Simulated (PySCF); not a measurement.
# NH3: NMR shifts at several levels of theory, part 2 of 2

PySCF 2.14.0. Atoms count from 0.

## 8. NMR shieldings: LC-wPBE/IGLO-III

Job settings and geometry (Å):

```
{"job": {"kind": "nmr", "xc": "LC-wPBE", "basis": "IGLO-III", "pop": false}, "charge": 0, "multiplicity": 1}
N      0.005567     0.002694     0.269341
H      0.924501    -0.196064    -0.106804
H     -0.630350    -0.700539    -0.086466
H     -0.289484     0.898682    -0.098925
```

Level: GIAO LC-wPBE/IGLO-III NMR shielding, non-relativistic, gas phase.

Output:

```text
coarse grid: 2928 points
cycle   1  E = -56.5354916870  dE = -1.369e-01  |g| = 3.250e-01  |ddm| = 9.114e-01
cycle   2  E = -56.5460054063  dE = -1.051e-02  |g| = 2.726e-01  |ddm| = 2.436e-01
cycle   3  E = -56.5592689093  dE = -1.326e-02  |g| = 2.374e-02  |ddm| = 9.348e-02
cycle   4  E = -56.5593820275  dE = -1.131e-04  |g| = 5.383e-03  |ddm| = 1.531e-02
cycle   5  E = -56.5593956053  dE = -1.358e-05  |g| = 9.549e-04  |ddm| = 7.558e-03
cycle   6  E = -56.5593963086  dE = -7.033e-07  |g| = 1.520e-04  |ddm| = 2.427e-03
final grid: 27112 points
cycle   7  E = -56.5568163042  dE = -3.068e-05  |g| = 5.133e-03  |ddm| = 1.117e-02
cycle   8  E = -56.5568171776  dE = -8.734e-07  |g| = 4.485e-03  |ddm| = 3.289e-03
cycle   9  E = -56.5568206761  dE = -3.498e-06  |g| = 1.643e-04  |ddm| = 1.471e-03
cycle  10  E = -56.5568206918  dE = -1.573e-08  |g| = 4.926e-05  |ddm| = 1.785e-04
cycle  11  E = -56.5568206940  dE = -2.249e-09  |g| = 1.323e-05  |ddm| = 1.114e-04
cycle  12  E = -56.5568206942  dE = -1.850e-10  |g| = 2.477e-06  |ddm| = 4.264e-05
converged SCF energy = -56.5568206942

GIAO shielding tensors (ppm)
atom      isotropic    diamagn.    paramagn.     s11        s22        s33       span
  0 N      264.678     315.349     -50.671    233.756    280.130    280.148     46.392
  1 H       31.812      30.709       1.103     26.094     27.082     42.259     16.165
  2 H       31.808      30.708       1.100     26.092     27.079     42.254     16.162
  3 H       31.809      30.708       1.101     26.093     27.079     42.256     16.163
```

Run time: 1 s. Hardware: 1 thread, shared host.

This run: δ N0 0.0, H1 0.10 ppm (means over like atoms).

## 9. Nuclear shieldings: HSE06/IGLO-III

Job settings and geometry (Å):

```
{"job": {"kind": "nmr", "xc": "HSE06", "basis": "IGLO-III", "pop": false}, "charge": 0, "multiplicity": 1}
N      0.005567     0.002694     0.269341
H      0.924501    -0.196064    -0.106804
H     -0.630350    -0.700539    -0.086466
H     -0.289484     0.898682    -0.098925
```

With the program's defaults for keys left out, this is: GIAO HSE06/IGLO-III NMR shielding, non-relativistic, gas phase.

Output:

```text
coarse grid: 2928 points
cycle   1  E = -56.4919883717  dE = -8.414e-02  |g| = 3.901e-01  |ddm| = 8.891e-01
cycle   2  E = -56.4539104094  dE =  3.808e-02  |g| = 5.769e-01  |ddm| = 4.690e-01
cycle   3  E = -56.5254521018  dE = -7.154e-02  |g| = 1.608e-02  |ddm| = 2.775e-01
cycle   4  E = -56.5254999392  dE = -4.784e-05  |g| = 4.039e-03  |ddm| = 1.287e-02
cycle   5  E = -56.5255028171  dE = -2.878e-06  |g| = 1.732e-04  |ddm| = 3.460e-03
final grid: 27112 points
cycle   6  E = -56.5231497979  dE = -1.801e-05  |g| = 5.643e-03  |ddm| = 1.146e-02
cycle   7  E = -56.5231427730  dE =  7.025e-06  |g| = 8.080e-03  |ddm| = 5.282e-03
cycle   8  E = -56.5231558276  dE = -1.305e-05  |g| = 1.514e-04  |ddm| = 3.232e-03
cycle   9  E = -56.5231558321  dE = -4.497e-09  |g| = 3.690e-05  |ddm| = 1.170e-04
cycle  10  E = -56.5231558324  dE = -2.688e-10  |g| = 4.348e-06  |ddm| = 3.667e-05
converged SCF energy = -56.5231558324

GIAO shielding tensors (ppm)
atom      isotropic    diamagn.    paramagn.     s11        s22        s33       span
  0 N      261.704     316.843     -55.139    229.441    277.827    277.845     48.404
  1 H       31.858      30.786       1.072     26.249     27.139     42.184     15.935
  2 H       31.854      30.786       1.068     26.247     27.136     42.180     15.933
  3 H       31.855      30.785       1.070     26.248     27.136     42.181     15.933
```

Wall time 1 s (1 thread, shared host).

Key values: δ N0 0.0, H1 -0.02 ppm (means over like atoms).

## 10. Shielding tensors: revPBE/IGLO-III

Job settings and geometry (Å):

```
{"job": {"kind": "nmr", "xc": "revPBE", "basis": "IGLO-III", "pop": false}, "charge": 0, "multiplicity": 1}
N      0.005567     0.002694     0.269341
H      0.924501    -0.196064    -0.106804
H     -0.630350    -0.700539    -0.086466
H     -0.289484     0.898682    -0.098925
```

Level: GIAO revPBE/IGLO-III NMR shielding, non-relativistic, gas phase.

Output:

```text
coarse grid: 2928 points
cycle   1  E = -56.5260605437  dE = -5.861e-02  |g| = 4.698e-01  |ddm| = 8.929e-01
cycle   2  E = -56.3937980812  dE =  1.323e-01  |g| = 8.947e-01  |ddm| = 6.997e-01
cycle   3  E = -56.5748514908  dE = -1.811e-01  |g| = 1.839e-02  |ddm| = 4.757e-01
cycle   4  E = -56.5749122182  dE = -6.073e-05  |g| = 5.959e-03  |ddm| = 1.795e-02
cycle   5  E = -56.5749189130  dE = -6.695e-06  |g| = 4.474e-04  |ddm| = 5.923e-03
final grid: 27112 points
cycle   6  E = -56.5707563106  dE = -2.398e-05  |g| = 9.047e-03  |ddm| = 1.523e-02
cycle   7  E = -56.5707191288  dE =  3.718e-05  |g| = 1.620e-02  |ddm| = 9.981e-03
cycle   8  E = -56.5707719581  dE = -5.283e-05  |g| = 4.469e-04  |ddm| = 6.738e-03
cycle   9  E = -56.5707719978  dE = -3.966e-08  |g| = 6.181e-05  |ddm| = 3.938e-04
cycle  10  E = -56.5707719986  dE = -7.940e-10  |g| = 7.276e-06  |ddm| = 6.952e-05
converged SCF energy = -56.5707719986

GIAO shielding tensors (ppm)
atom      isotropic    diamagn.    paramagn.     s11        s22        s33       span
  0 N      260.083     316.722     -56.639    225.690    277.270    277.288     51.597
  1 H       32.087      30.919       1.167     26.644     27.511     42.105     15.460
  2 H       32.084      30.920       1.163     26.643     27.508     42.100     15.457
  3 H       32.084      30.919       1.166     26.643     27.508     42.101     15.458
```

Wall time 0.8 s (1 thread, shared host).

This run: δ N0 0.0, H1 -0.18 ppm (means over like atoms).

## 11. NMR shieldings: OLYP/IGLO-III

Job settings and geometry (Å):

```
{"job": {"kind": "nmr", "xc": "OLYP", "basis": "IGLO-III", "pop": false}, "charge": 0, "multiplicity": 1}
N      0.005567     0.002694     0.269341
H      0.924501    -0.196064    -0.106804
H     -0.630350    -0.700539    -0.086466
H     -0.289484     0.898682    -0.098925
```

Method: GIAO OLYP/IGLO-III NMR shielding, non-relativistic, gas phase.

Output:

```text
coarse grid: 2928 points
cycle   1  E = -56.5232133825  dE = -6.065e-02  |g| = 4.699e-01  |ddm| = 8.936e-01
cycle   2  E = -56.3789229168  dE =  1.443e-01  |g| = 9.115e-01  |ddm| = 7.717e-01
cycle   3  E = -56.5727142432  dE = -1.938e-01  |g| = 1.795e-02  |ddm| = 5.371e-01
cycle   4  E = -56.5727696274  dE = -5.538e-05  |g| = 6.041e-03  |ddm| = 3.173e-02
cycle   5  E = -56.5727763932  dE = -6.766e-06  |g| = 6.657e-04  |ddm| = 5.373e-03
final grid: 27112 points
cycle   6  E = -56.5670276244  dE = -5.951e-05  |g| = 6.209e-03  |ddm| = 1.774e-02
cycle   7  E = -56.5670107507  dE =  1.687e-05  |g| = 1.090e-02  |ddm| = 7.342e-03
cycle   8  E = -56.5670352718  dE = -2.452e-05  |g| = 4.754e-04  |ddm| = 4.930e-03
cycle   9  E = -56.5670353138  dE = -4.208e-08  |g| = 8.278e-05  |ddm| = 4.479e-04
cycle  10  E = -56.5670353152  dE = -1.400e-09  |g| = 6.965e-06  |ddm| = 9.553e-05
cycle  11  E = -56.5670353153  dE = -1.515e-11  |g| = 5.458e-07  |ddm| = 1.188e-05
converged SCF energy = -56.5670353153

GIAO shielding tensors (ppm)
atom      isotropic    diamagn.    paramagn.     s11        s22        s33       span
  0 N      261.137     314.409     -53.271    226.529    278.433    278.450     51.921
  1 H       32.022      30.693       1.330     26.563     27.391     42.113     15.550
  2 H       32.019      30.693       1.326     26.561     27.388     42.108     15.547
  3 H       32.020      30.692       1.328     26.562     27.388     42.110     15.548
```

Wall time 0.8 s (1 thread, shared host).

Key values: δ N0 0.0, H1 -0.12 ppm (means over like atoms).

## 12. Nuclear shieldings: HCTH407/IGLO-III

Job settings and geometry (Å):

```
{"job": {"kind": "nmr", "xc": "HCTH407", "basis": "IGLO-III", "pop": false}, "charge": 0, "multiplicity": 1}
N      0.005567     0.002694     0.269341
H      0.924501    -0.196064    -0.106804
H     -0.630350    -0.700539    -0.086466
H     -0.289484     0.898682    -0.098925
```

Method: GIAO HCTH407/IGLO-III NMR shielding, non-relativistic, gas phase.

Output:

```text
coarse grid: 2928 points
cycle   1  E = -56.5439096695  dE = -6.012e-02  |g| = 4.862e-01  |ddm| = 8.949e-01
cycle   2  E = -56.4012495537  dE =  1.427e-01  |g| = 9.193e-01  |ddm| = 7.574e-01
cycle   3  E = -56.5966780629  dE = -1.954e-01  |g| = 1.833e-02  |ddm| = 5.207e-01
cycle   4  E = -56.5967466777  dE = -6.861e-05  |g| = 5.963e-03  |ddm| = 2.570e-02
cycle   5  E = -56.5967533195  dE = -6.642e-06  |g| = 6.796e-04  |ddm| = 4.569e-03
final grid: 27112 points
cycle   6  E = -56.5924957408  dE = -5.152e-05  |g| = 1.919e-03  |ddm| = 1.637e-02
cycle   7  E = -56.5924953872  dE =  3.536e-07  |g| = 2.071e-03  |ddm| = 1.660e-03
cycle   8  E = -56.5924961420  dE = -7.548e-07  |g| = 6.974e-04  |ddm| = 1.152e-03
cycle   9  E = -56.5924962426  dE = -1.006e-07  |g| = 9.649e-05  |ddm| = 3.988e-04
cycle  10  E = -56.5924962445  dE = -1.854e-09  |g| = 6.529e-06  |ddm| = 9.054e-05
cycle  11  E = -56.5924962445  dE = -1.288e-11  |g| = 5.457e-07  |ddm| = 1.187e-05
converged SCF energy = -56.5924962445

GIAO shielding tensors (ppm)
atom      isotropic    diamagn.    paramagn.     s11        s22        s33       span
  0 N      260.353     314.092     -53.739    226.359    277.342    277.358     50.999
  1 H       31.927      30.760       1.168     26.452     27.290     42.040     15.588
  2 H       31.924      30.760       1.165     26.450     27.287     42.035     15.585
  3 H       31.925      30.759       1.166     26.451     27.287     42.037     15.586
```

Wall time 0.8 s (1 thread, shared host).

This run: δ N0 0.0, H1 -0.10 ppm (means over like atoms).

## 13. NMR shieldings: wB97X/IGLO-III

Job settings and geometry (Å):

```
{"job": {"kind": "nmr", "xc": "wB97X", "basis": "IGLO-III", "pop": false}, "charge": 0, "multiplicity": 1}
N      0.005567     0.002694     0.269341
H      0.924501    -0.196064    -0.106804
H     -0.630350    -0.700539    -0.086466
H     -0.289484     0.898682    -0.098925
```

Method: GIAO wB97X/IGLO-III NMR shielding, non-relativistic, gas phase.

Output:

```text
coarse grid: 2928 points
cycle   1  E = -56.5468486296  dE = -1.322e-01  |g| = 3.190e-01  |ddm| = 9.149e-01
cycle   2  E = -56.5565894856  dE = -9.741e-03  |g| = 2.776e-01  |ddm| = 2.392e-01
cycle   3  E = -56.5707048198  dE = -1.412e-02  |g| = 2.204e-02  |ddm| = 1.036e-01
cycle   4  E = -56.5708138177  dE = -1.090e-04  |g| = 5.797e-03  |ddm| = 1.637e-02
cycle   5  E = -56.5708295378  dE = -1.572e-05  |g| = 1.022e-03  |ddm| = 8.295e-03
cycle   6  E = -56.5708303850  dE = -8.471e-07  |g| = 1.839e-04  |ddm| = 2.761e-03
final grid: 27112 points
cycle   7  E = -56.5697019018  dE = -4.737e-05  |g| = 4.710e-03  |ddm| = 1.911e-02
cycle   8  E = -56.5697028203  dE = -9.185e-07  |g| = 4.108e-03  |ddm| = 4.139e-03
cycle   9  E = -56.5697058107  dE = -2.990e-06  |g| = 2.270e-04  |ddm| = 1.432e-03
cycle  10  E = -56.5697058353  dE = -2.456e-08  |g| = 4.966e-05  |ddm| = 3.132e-04
cycle  11  E = -56.5697058381  dE = -2.771e-09  |g| = 1.517e-05  |ddm| = 1.142e-04
cycle  12  E = -56.5697058383  dE = -2.435e-10  |g| = 2.859e-06  |ddm| = 3.568e-05
converged SCF energy = -56.5697058383

GIAO shielding tensors (ppm)
atom      isotropic    diamagn.    paramagn.     s11        s22        s33       span
  0 N      262.849     318.108     -55.258    231.783    278.376    278.390     46.607
  1 H       31.864      30.858       1.006     26.223     27.181     42.189     15.966
  2 H       31.861      30.859       1.002     26.221     27.178     42.185     15.963
  3 H       31.862      30.858       1.004     26.222     27.178     42.186     15.964
```

Wall time 0.8 s (1 thread, shared host).

Key values: δ N0 0.0, H1 0.09 ppm (means over like atoms).

## 14. Side by side: NMR shifts

Isotropic shieldings (ppm), means over like atoms, with basis size and wall time:

| run | H1 | N0 | functions | time |
| --- | --- | --- | --- | --- |
| mPW1PW91/IGLO-III | 31.88 | 261.2 | 65 | 0.7 s |
| WP04/IGLO-III | 32.03 | 247.5 | 65 | 0.7 s |
| B97-2/IGLO-III | 31.94 | 260.3 | 65 | 0.6 s |
| BHandHLYP/IGLO-III | 31.81 | 260.6 | 65 | 0.6 s |
| CAM-B3LYP/IGLO-III | 31.82 | 262.3 | 65 | 0.8 s |
| wB97X-D/IGLO-III | 31.89 | 260.9 | 65 | 0.7 s |
| LC-wPBE/IGLO-III | 31.81 | 264.7 | 65 | 1 s |
| HSE06/IGLO-III | 31.86 | 261.7 | 65 | 1 s |
| revPBE/IGLO-III | 32.08 | 260.1 | 65 | 0.8 s |
| OLYP/IGLO-III | 32.02 | 261.1 | 65 | 0.8 s |
| HCTH407/IGLO-III | 31.93 | 260.4 | 65 | 0.8 s |
| wB97X/IGLO-III | 31.86 | 262.8 | 65 | 0.8 s |

## 15. Results

What follows sums up all 2 parts.

| quantity | value |
| --- | --- |
| shieldings of H, N (mPW1PW91/IGLO-III, a mean where the table joins atoms) | H1 31.9, N0 261.2 ppm |
| range of the shielding of N0 | 247.5 to 264.7 ppm |

Single values in the summary come from the first run of each kind that ended normally (mPW1PW91/IGLO-III), which need not be the best level. At mPW1PW91/IGLO-III: The largest span, 48 ppm, is at N0, where the paramagnetic term is -56 ppm. Across the 12 runs the shielding of N0 moves most, between 247.5 (WP04/IGLO-III) and 264.7 ppm (LC-wPBE/IGLO-III).
